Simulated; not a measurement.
System: K3Sb (P6₃/mmc, No. 194). Method: r²SCAN+SOC (PAW).

Run with plane-wave cutoff 560 eV, 6×6×4 k mesh (along the axes of the cell as run), Fermi–Dirac smearing 0.01 eV, PAW data made under PBE.

Cell (measured lattice):

```yaml
crystal:
  lattice:
    - [6.02500, 0.00000, 0.00000]
    - [-3.01250, 5.21780, 0.00000]
    - [0.00000, 0.00000, 10.69300]
  atoms:
    - { symbol: Sb, position: [0.33333, 0.66667, 0.25000] }
    - { symbol: Sb, position: [0.66667, 0.33333, 0.75000] }
    - { symbol: K, position: [0.00000, 0.00000, 0.25000] }
    - { symbol: K, position: [0.00000, 0.00000, 0.75000] }
    - { symbol: K, position: [0.33333, 0.66667, 0.58300] }
    - { symbol: K, position: [0.66667, 0.33333, 0.08300] }
    - { symbol: K, position: [0.33333, 0.66667, 0.91700] }
    - { symbol: K, position: [0.66667, 0.33333, 0.41700] }
```

### Question
What does this level give for the band gap?

### Answer

- band gap: 0.73 eV (direct)

Note: cell and atoms aren't relaxed at this level (pressure 0.3 GPa).
